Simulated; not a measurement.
Job for the program: R-CCSD(T)/aug-cc-pVTZ on H2O (SMILES O) with ghost functions, monomers drawn apart or pushed together.

Input:
```yaml
crystal:
  periodic: [false, false, false]
  atoms:
    - {symbol: O, position_ang: [0.26205478, -0.12402169, 0.40074233]}
    - {symbol: H, position_ang: [-0.65296147, 0.03343400, 0.14498794]}
    - {symbol: H, position_ang: [0.70210854, 0.72734177, 0.30543592]}
basis:
  gaussian:
    orbitals: aug-cc-pVTZ
    ghost_atoms:
      - {symbol: Ge, position_ang: [-0.22721560, -0.04566943, 4.13399150]}
      - {symbol: H, position_ang: [-0.45714185, 0.03815487, 5.65555164]}
      - {symbol: H, position_ang: [-0.65693078, 1.29234918, 3.51075974]}
      - {symbol: H, position_ang: [-1.08030754, -1.18520589, 3.56408747]}
      - {symbol: H, position_ang: [1.26089994, -0.29592448, 3.86561213]}
magnetization: {spin_polarized: false}
correlation: {method: ccsd_t, electrons: outside_noble_gas}
scf: {lower_state_search: off}
```

The log:

```
WARN dft: RAYON_NUM_THREADS=2 ignored (pool sized by the plan → 2); use --threads N
Functional definition: HF
these checks for a lower state are left out or cut short: stability, starts, cluster_reference, orbital_swaps, neighbouring_geometries, increment
integrals: 1.45 GiB planned
1348 factors; integrals over basis functions are off by at most 1.4e-3 eV
mean field: 0.62 GiB planned
mean field evaluation 1: about -2067.8280 eV, gradient 3.4e1 eV
mean field evaluation 2: about -2067.8279 eV, gradient 3.4e1 eV
mean field evaluation 4: about -2069.6967 eV, gradient 1.4e0 eV
mean field evaluation 8: about -2069.7044 eV, gradient 4.5e-5 eV
mean field -2069.70443488 eV, -76.0602350859 hartree, gradient 2.4e-6 eV, S^2 0.000000; 0 other end points of the search recorded, 0 dependent functions left out
1 core orbitals not correlated
reference -2069.70443488 eV, -76.0602350859 hartree; 4, 4 occupied and 238, 238 virtual orbitals, 1348 factors
second order -7.31643383 eV of doubles, -0.00000000 eV of singles
coupled cluster: 1.54 GiB planned
cycle   1  -7.27454882 eV  change    4.2e-2 eV  update   4.8e-2
cycle   2  -7.41264028 eV  change   -1.4e-1 eV  update   1.3e-2
cycle   3  -7.44718334 eV  change   -3.5e-2 eV  update   6.2e-3
cycle   4  -7.44318180 eV  change    4.0e-3 eV  update   1.2e-3
cycle   5  -7.44295877 eV  change    2.2e-4 eV  update   5.0e-4
cycle   6  -7.44309812 eV  change   -1.4e-4 eV  update   1.4e-4
cycle   7  -7.44304796 eV  change    5.0e-5 eV  update   5.0e-5
cycle   8  -7.44303115 eV  change    1.7e-5 eV  update   1.5e-5
cycle   9  -7.44303000 eV  change    1.1e-6 eV  update   5.5e-6
perturbative correction -0.23648836 eV, -0.0086907870 hartree
Total energy: -2077.38395325 eV, -76.3424521805 hartree
Checks for a lower state left out: stability, starts, cluster_reference, orbital_swaps, neighbouring_geometries, increment
```

Self-consistency was reached.

Cost: around 4 core-minutes (rough).
